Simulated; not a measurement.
Input: A basis named .json is the Basis Set Exchange file of that set.

Input:
```yaml
crystal:
  periodic: [false, false, false]
  atoms:
    - {symbol: N, position_ang: [-0.00000000, -0.00000000, -0.67553048]}
    - {symbol: O, position_ang: [0.00000000, 0.00000000, 0.59108917]}
basis:
  gaussian:
    orbitals: def2-QZVPP.json
    fitting: {mean_field: def2-universal-jkfit, correlation: def2-QZVPP-RIFIT.json}
total_charge: -1
magnetization: {spin_polarized: true, initial_magnetization: 2}
correlation: {method: mp2, electrons: outside_noble_gas}
```

**Question.** Predict the final energy.

**Answer.** -129.72247 Eh (RI-MP2/def2-QZVPP). The basis has 114 functions.
